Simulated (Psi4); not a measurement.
Pair of molecules, SMILES O with SMILES O (the first has 3 atoms); geometry from B3LYP-D3(BJ)/def2-TZVP, rigid monomers moved along the line of their centres of mass till O1···H5 is 3.48 Å.
(charge 0, multiplicity 1):
```xyz
6

O     -0.09234     0.24595     0.60455
H      0.77792     0.27314     0.19175
H     -0.55069    -0.49809     0.19859
O      0.43369    -0.64574     4.92290
H      0.27349    -0.36969     4.00621
H      0.03802     0.03973     5.46907
```

Level of theory: SAPT0/jun-cc-pV(D+d)Z run with Psi4.

Q: Which attractive term is largest, and how does the interaction split up?

A: electrostatics -1.51, exchange 0.03, induction -0.04, dispersion -0.06, total -1.59 kcal/mol; the largest attraction is electrostatics.
